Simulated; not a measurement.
**Molecular dynamics of C$_{2}$H$_{7}$B**

Input file:

```yaml
crystal:
  periodic: [false, false, false]
  atoms:
    - { symbol: B, position_ang: [-0.064726, -0.123067, 0.040306] }
    - { symbol: C, position_ang: [-0.005958, 0.061065, 1.588326] }
    - { symbol: H, position_ang: [-0.973217, -0.040534, 2.107479] }
    - { symbol: H, position_ang: [0.709485, -0.579743, 2.120235] }
    - { symbol: H, position_ang: [0.35715, 1.093006, 1.822446] }
    - { symbol: H, position_ang: [0.963271, -0.386164, -0.537294] }
    - { symbol: C, position_ang: [-1.370938, 0.01312, -0.798567] }
    - { symbol: H, position_ang: [-1.678437, -0.996686, -1.093961] }
    - { symbol: H, position_ang: [-2.23321, 0.440338, -0.301438] }
    - { symbol: H, position_ang: [-1.233444, 0.603699, -1.721806] }
basis:
  gaussian: { orbitals: "6-31G*" }
hamiltonian:
  xc: cam_b3lyp
md:
  timestep: 0.5
  n_steps: 150
  ensemble: nve
  temperature: 500.0
  initial_velocities: maxwell_boltzmann
  seed: 898917
```

Run as:

```bash
$ dft run input.yaml --threads 1 --pin off --max-ram 2048MiB --backend cpu --events-out ev --progress --plain --runs-dir out
```

It goes on from the last frame of an earlier run, with new velocities.

Output, in part (one step line in 6, the closing report, with atoms numbered from 0):

```
md step     0: t =     0.00 fs  T =   500.0 K  F+E_penalty+E_count = -2862.48418819 eV  E_kin = 0.517040 eV  conserved = -2861.96714819 eV  (22 SCF iters)
md step     6: t =     3.00 fs  T =   354.9 K  F+E_penalty+E_count = -2862.33329293 eV  E_kin = 0.366949 eV  conserved = -2861.96634439 eV  (25 SCF iters)
md step    12: t =     6.00 fs  T =   188.9 K  F+E_penalty+E_count = -2862.16168364 eV  E_kin = 0.195382 eV  conserved = -2861.96630210 eV  (25 SCF iters)
md step    18: t =     9.00 fs  T =   154.8 K  F+E_penalty+E_count = -2862.12607434 eV  E_kin = 0.160083 eV  conserved = -2861.96599139 eV  (25 SCF iters)
md step    24: t =    12.00 fs  T =   291.4 K  F+E_penalty+E_count = -2862.26816008 eV  E_kin = 0.301370 eV  conserved = -2861.96678961 eV  (24 SCF iters)
md step    30: t =    15.00 fs  T =   318.5 K  F+E_penalty+E_count = -2862.29588645 eV  E_kin = 0.329349 eV  conserved = -2861.96653793 eV  (24 SCF iters)
md step    36: t =    18.00 fs  T =   265.0 K  F+E_penalty+E_count = -2862.24040505 eV  E_kin = 0.273980 eV  conserved = -2861.96642478 eV  (23 SCF iters)
md step    42: t =    21.00 fs  T =   229.4 K  F+E_penalty+E_count = -2862.20373105 eV  E_kin = 0.237268 eV  conserved = -2861.96646331 eV  (25 SCF iters)
md step    48: t =    24.00 fs  T =   213.1 K  F+E_penalty+E_count = -2862.18663552 eV  E_kin = 0.220319 eV  conserved = -2861.96631626 eV  (25 SCF iters)
md step    54: t =    27.00 fs  T =   235.2 K  F+E_penalty+E_count = -2862.20968664 eV  E_kin = 0.243223 eV  conserved = -2861.96646347 eV  (25 SCF iters)
md step    60: t =    30.00 fs  T =   285.4 K  F+E_penalty+E_count = -2862.26141972 eV  E_kin = 0.295140 eV  conserved = -2861.96627946 eV  (24 SCF iters)
md step    66: t =    33.00 fs  T =   350.0 K  F+E_penalty+E_count = -2862.32876280 eV  E_kin = 0.361974 eV  conserved = -2861.96678892 eV  (25 SCF iters)
md step    72: t =    36.00 fs  T =   270.2 K  F+E_penalty+E_count = -2862.24581637 eV  E_kin = 0.279416 eV  conserved = -2861.96640028 eV  (25 SCF iters)
md step    78: t =    39.00 fs  T =   176.2 K  F+E_penalty+E_count = -2862.14833335 eV  E_kin = 0.182166 eV  conserved = -2861.96616744 eV  (25 SCF iters)
md step    84: t =    42.00 fs  T =   215.9 K  F+E_penalty+E_count = -2862.18945165 eV  E_kin = 0.223270 eV  conserved = -2861.96618200 eV  (25 SCF iters)
md step    90: t =    45.00 fs  T =   363.8 K  F+E_penalty+E_count = -2862.34287941 eV  E_kin = 0.376237 eV  conserved = -2861.96664249 eV  (25 SCF iters)
md step    96: t =    48.00 fs  T =   404.3 K  F+E_penalty+E_count = -2862.38479201 eV  E_kin = 0.418083 eV  conserved = -2861.96670925 eV  (24 SCF iters)
md step   102: t =    51.00 fs  T =   310.0 K  F+E_penalty+E_count = -2862.28685249 eV  E_kin = 0.320578 eV  conserved = -2861.96627448 eV  (25 SCF iters)
md step   108: t =    54.00 fs  T =   253.9 K  F+E_penalty+E_count = -2862.22880071 eV  E_kin = 0.262537 eV  conserved = -2861.96626341 eV  (25 SCF iters)
md step   114: t =    57.00 fs  T =   270.6 K  F+E_penalty+E_count = -2862.24623885 eV  E_kin = 0.279771 eV  conserved = -2861.96646811 eV  (24 SCF iters)
md step   120: t =    60.00 fs  T =   277.2 K  F+E_penalty+E_count = -2862.25300946 eV  E_kin = 0.286630 eV  conserved = -2861.96637905 eV  (25 SCF iters)
md step   126: t =    63.00 fs  T =   274.2 K  F+E_penalty+E_count = -2862.25012568 eV  E_kin = 0.283571 eV  conserved = -2861.96655434 eV  (25 SCF iters)
md step   132: t =    66.00 fs  T =   215.5 K  F+E_penalty+E_count = -2862.18918102 eV  E_kin = 0.222872 eV  conserved = -2861.96630886 eV  (25 SCF iters)
md step   138: t =    69.00 fs  T =   176.9 K  F+E_penalty+E_count = -2862.14930543 eV  E_kin = 0.182966 eV  conserved = -2861.96633993 eV  (25 SCF iters)
md step   144: t =    72.00 fs  T =   184.3 K  F+E_penalty+E_count = -2862.15679506 eV  E_kin = 0.190596 eV  conserved = -2861.96619856 eV  (25 SCF iters)
md step   150: t =    75.00 fs  T =   248.8 K  F+E_penalty+E_count = -2862.22377330 eV  E_kin = 0.257240 eV  conserved = -2861.96653362 eV  (24 SCF iters)
Total energy: -2862.22386240 eV, -105.1847868581 hartree
Atom 0 at    -0.064418    -0.032023     0.077490 Å, force    -1.777021    -1.291803    -0.690430 eV/Å
Atom 1 at     0.030472     0.015826     1.646624 Å, force     0.501449     1.210113     0.174512 eV/Å
Atom 2 at    -0.843204    -0.081793     2.284774 Å, force    -0.457728    -0.482705    -0.209380 eV/Å
Atom 3 at     0.855098    -0.605988     2.018155 Å, force    -0.230109    -0.119640    -0.031712 eV/Å
Atom 4 at     0.353894     1.042741     1.934324 Å, force     0.156294    -0.146943    -0.355744 eV/Å
Atom 5 at     0.919695    -0.399461    -0.483297 Å, force     0.387126     0.348581    -0.154289 eV/Å
Atom 6 at    -1.421258     0.000061    -0.887486 Å, force     1.919570     0.043296     0.580083 eV/Å
Atom 7 at    -1.920639    -0.974945    -0.847841 Å, force     0.049233    -0.119724     0.293764 eV/Å
Atom 8 at    -2.143646     0.745126    -0.596614 Å, force    -0.463923     0.376268     0.102185 eV/Å
Atom 9 at    -1.147396     0.126524    -1.947746 Å, force    -0.084891     0.182558     0.291013 eV/Å
Dipole moment:    -0.038993     0.067433     0.094842 e Å
```

All steps were run. The conserved energy stayed within 0.13 meV per atom of its start (net change 0.061 meV per atom), so the integration is sound. Over the second half the temperature averaged 0.52 of the 500 K drawn at the start: a run that starts near a minimum puts about half its kinetic energy into the potential. A run of 0.075 ps of so small a system gives no equilibrium averages.

The same pairs are bonded in the first frame and the last. Pairs count as bonded within 1.25 times the sum of covalent radii (0.12 Å more for H–H).

Last frame:

```xyz
10
Properties=species:S:1:pos:R:3
B -0.064 -0.032 0.077
C 0.030 0.016 1.647
H -0.843 -0.082 2.285
H 0.855 -0.606 2.018
H 0.354 1.043 1.934
H 0.920 -0.400 -0.483
C -1.421 0.000 -0.887
H -1.921 -0.975 -0.848
H -2.144 0.745 -0.597
H -1.147 0.127 -1.948
```

Run time: 4.1 min on 1 thread of Arm Neoverse V2 (shared host), peak memory 0.12 GiB.
